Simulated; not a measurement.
**CH3BF radical (SMILES C[B]F): energies and forces away from the minimum**

An exercise on one series of results from a longer session: the logs are not shown, and one member is left open.

Computed with an electronic-structure code, Gaussian basis. Level: single points with forces in def2-TZVPP.

Levels: PBE-D4, r2SCAN-D4, PBE0-D4, wB97M-V, Hartree-Fock, MP2, CCSD, CCSD(T). Each coordinate is moved by a Gaussian draw of the width named (0.7 of it for atoms other than hydrogen): 0.06, 0.12, 0.12, 0.06 Å.

Cores are frozen in the correlated methods. Orbitals are unrestricted.

6 further runs of the same task are left out: 6 set aside as unsound or not needed.

## Where the work starts

SMILES `C[B]F`, 6 atoms, charge 0, spin multiplicity 2.

Atoms are counted from 1 here; the program's logs count them from 0.

Bond lengths: C1–B2 1.526 Å, C1–H4 1.091 Å, C1–H5 1.102 Å, C1–H6 1.135 Å, B2–F3 1.413 Å. Angles: B2–C1–H4 111.3°, B2–C1–H5 114.4°, B2–C1–H6 112.9°, H4–C1–H5 105.1°, H4–C1–H6 106.3°, H5–C1–H6 106.3°, C1–B2–F3 119.1°.

Coordinates:

```
atom    x (Å)    y (Å)    z (Å)
  C1  -0.3096   0.2705  -0.1716
  B2   0.2346  -1.0985   0.2259
  F3   1.5385  -1.1900   0.7618
  H4  -1.2042   0.5222   0.4007
  H5   0.3884   1.1054   0.0032
  H6  -0.6056   0.3265  -1.2662
```

The first run:

File pre/in.yaml:

```yaml
crystal:
  periodic: [false, false, false]
  atoms:
    - {symbol: C, position_ang: [-0.309600, 0.270500, -0.171600]}
    - {symbol: B, position_ang: [0.234600, -1.098500, 0.225900]}
    - {symbol: F, position_ang: [1.538500, -1.190000, 0.761800]}
    - {symbol: H, position_ang: [-1.204200, 0.522200, 0.400700]}
    - {symbol: H, position_ang: [0.388400, 1.105400, 0.003200]}
    - {symbol: H, position_ang: [-0.605600, 0.326500, -1.266200]}
basis:
  gaussian: {orbitals: def2-SVP}
magnetization: {spin_polarized: true, initial_magnetization: 1}
hamiltonian: {xc: pbe, dispersion: d4}
relax: {f_tol: 0.03, max_steps: 250}
```

No record of the launch command was kept for these runs.

Among the steps run: A first relaxation in a small basis; Finding the minimum; The minimum at every level; Structure 1, width 0.06 Å; Structure 2, width 0.12 Å; Structure 3, width 0.12 Å; Structure 4, width 0.06 Å.

One of the session's tables, all rows but one given; the rest of the session is left out.

```
   method  RMS force component (eV/Å)  angle to CCSD(T) forces (°)  dipole (D)
   PBE-D4                       0.945                         12.1        1.57
r2SCAN-D4                       0.932                          7.4        1.60
  PBE0-D4                           ?                            ?           ?
  wB97M-V                       0.928                          4.7        1.60
  CCSD(T)                       0.931                    reference        1.54
```

Estimate the missing values for PBE0-D4.

The run gave: RMS force component (eV/Å): 0.974; angle to CCSD(T) forces (°): 6.5; dipole (D): 1.62. In the column «RMS force component (eV/Å)» it is the highest.

Run times: 58 timed runs behind this (inputs of 6 atoms) took 1.4 s to 6.7 min of wall time each (median 4.2 s), on 2 threads (processor not recorded). Of these: PBE-D4/def2-TZVPP (11 runs), 1.4 to 6.5 s each; PBE0-D4/def2-TZVPP (11 runs), 1.8 to 14 s each; r2SCAN-D4/def2-TZVPP (11 runs), 2.3 to 17 s each; wB97M-V/def2-TZVPP (11 runs), 4.4 to 24 s each; PBE0-D4/def2-TZVP relaxation, 9 s; CCSD(T)/def2-TZVPP (11 runs), 38 s to 6.7 min each. This isn't a like-for-like benchmark. The program was a development build.
